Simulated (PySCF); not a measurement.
Structure problem from calculated spectra and properties.

Elements present: C, H and O. Monoisotopic mass: 86.0368 u.

| Item | Value |
| --- | --- |
| 13C NMR | chemical shifts (computed TMS as zero) by class: 169.8 (1 C), 147.9 (1 C), 100.4 (1 C), 21.7 (1 C) ppm [GIAO PBE0/pcSseg-1] |
| NMR, other nuclei | isotropic shieldings of nuclei other than C and H, by class: -113 (1 O), 73 (1 O) ppm [GIAO PBE0/pcSseg-1] |
| Rotational structure | rotational constants A, B, C: 9.461, 2.250, 1.839 GHz [PBE0-D3(BJ)/def2-SVP] |
| Valence photoelectron | vertical ionisation energy: 9.69 eV [ΔSCF CAM-B3LYP/def2-SVPD] |
| UV, first state | lowest singlet excitation: 5.85 eV (212 nm, f = 0.001) [TDDFT CAM-B3LYP/def2-SVPD] |
| UV, strongest line | among the 10 lowest singlet transitions: S2 at 6.53 eV (190 nm, f = 0.434) [TDDFT CAM-B3LYP/def2-SVPD] |
| Couplings | largest of the computed one-bond spin–spin couplings (means over like bonds): 13C–1H +196.7, 13C–1H +174.7, 13C–1H +168.7, 13C–1H +137.0 (×3), 13C–13C +91.8, 13C–13C +66.9, 17O–13C +36.9, 17O–13C +29.7 Hz [B3LYP/pcJ-1, spin–dipole term left out] |

Gas-phase values; electronic properties from PySCF, density fitting. Levels stand in brackets. The structure is a single PBE0-D3(BJ)/def2-SVP conformer in the gas phase; no vibrational or solvent corrections. NMR classes are plain means over equivalent atoms (diastereotopic ones count apart unless rotation or inversion swaps them), as if these changed places fast.

Q: Which formula fits the mass and the elements?

A: C4H6O2 (calculated 86.0368). No other formula that holds each of these elements comes within 0.0003 u with a fitting electron parity and a possible valence count.

Q: Propose a structure and show how it fits.

A: Numbering: `[CH2:1]=[CH:2][O:3][C:4]([CH3:5])=[O:6]`. Its formula, C4H6O2, gives 2 degrees of unsaturation: 0 rings and 2 π bonds in the structure found. 4 carbons fall into 4 classes; from least to most shielded: ester carbonyl carbon [C4] (169.8 ppm), vinylic carbon bearing oxygen [C2] (147.9 ppm), terminal =CH2 carbon [C1] (100.4 ppm), methyl carbon next to a carbonyl [C5] (21.7 ppm). The other shieldings belong to: -113 ppm, ester carbonyl oxygen [O6]; 73 ppm, ester single-bonded oxygen [O3]. The couplings run between: +196.7 Hz, vinylic carbon bearing oxygen [C2] and its hydrogen; +174.7 Hz, terminal =CH2 carbon [C1] and its hydrogen; +168.7 Hz, terminal =CH2 carbon [C1] and its hydrogen; +137.0 Hz, methyl carbon next to a carbonyl [C5] and its hydrogen (with 2 like pairs); +91.8 Hz, terminal =CH2 carbon [C1] and vinylic carbon bearing oxygen [C2]; +66.9 Hz, ester carbonyl carbon [C4] and methyl carbon next to a carbonyl [C5]; +36.9 Hz, ester single-bonded oxygen [O3] and ester carbonyl carbon [C4]; +29.7 Hz, ester carbonyl oxygen [O6] and ester carbonyl carbon [C4]. The first electron is taken from the HOMO, whose largest Löwdin shares are 0.37 on the terminal =CH2 carbon, 0.28 on the vinylic carbon bearing oxygen, 0.19 on the ester single-bonded oxygen and 0.05 on the ester carbonyl oxygen. By its constants the optimised geometry is an asymmetric top. Structure: `C=COC(C)=O`. Computed isomers that give other values at the same levels: `C=CC(=O)OC` (13C chemical shifts (computed TMS as zero) by class: 170.2 (1 C), 141.6 (1 C), 135.7 (1 C), 51.9 (1 C) ppm); `C=C(C)C(=O)O` (lowest singlet excitation: 5.17 eV (240 nm, f = 0.000)); `C[C@H]1CC(=O)O1` (vertical ionisation energy: 10.67 eV). The assignments are read from this structure; whether some other isomer fits the data as well wasn't checked.

Shape of the structure used: `[CH2:1]=[CH:2][O:3][C:4]([CH3:5])=[O:6]`: C1–C2–O3–C4 -179°, C2–O3–C4–C5 180°.

Wall-clock times with 12 atoms in the input: PBE0/pcSseg-1 NMR shielding (2 runs), 11 to 16 s each; B3LYP/pcJ-1 indirect spin-spin coupling, 21 s; PBE0-D3(BJ)/def2-SVP geometry optimisation, 34 s; TDDFT CAM-B3LYP/def2-SVPD (3 runs), 71 to 80 s each. They ran on one thread of Arm Neoverse V1 or Arm Neoverse V2 (where recorded). This isn't a like-for-like benchmark. Some hosts were shared with other jobs.
